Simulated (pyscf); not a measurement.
**Routes from `[BH2][CH2][CH2][CH3]`**

Candidate steps break at most two bonds and form at most two. Each was searched with GFN2-xTB (tblite) first. Single points on ωB97X-D3(BJ)/def2-SVP structures (PySCF, gas phase). Correlated levels are frozen-core, on RHF or UHF. ΔMP2 is the change of the MP2 total energy from the triple- to the quadruple-zeta basis. Energies: CCSD(T)/def2-TZVPP + ΔMP2(QZVPP), kcal/mol, from the reactant's lowest minimum found, singlet surface; ΔG‡ with ideal gas, 1 atm, RRHO with modes under 100 cm⁻¹ raised to 100, one conformer, R ln 2 for chiral ones without a mode under 150 cm⁻¹.

| products | type | ΔE‡ | ΔE | ΔG‡ 298 K | ΔG‡ 900 K | ν‡ (cm⁻¹) |
|---|---|---|---|---|---|---|
| H₂B–CH(CH₃)–CH₃ | multi-bond step | 21.3 | +1.0 | 20.7 | 23.0 | 134i |
| H₂B–CH₃ + H₂C=CH₂ | elimination | 101.8 | +23.5 | 96.3 | 95.0 | 1793i |

Row 1: On the product side the descent ends in a point that may be a rotor saddle (no frequency run), 1.9 kcal/mol over the lowest minimum found and 19.3 kcal/mol under the saddle at ωB97X-D3(BJ)/def2-TZVP. Row 2: On the reactant side the descent ends in a point that may be a rotor saddle (no frequency run), 2.7 kcal/mol over the lowest minimum found and 103.7 kcal/mol under the saddle at ωB97X-D3(BJ)/def2-TZVP. 

Plain bond fissions and candidates not yet searched are not listed, and one of them may be faster. Each barrier is that of the saddle found; lower ones may exist. The CCSD(T) − MP2 part came from the unnamed code, without density fitting, on the same reference.
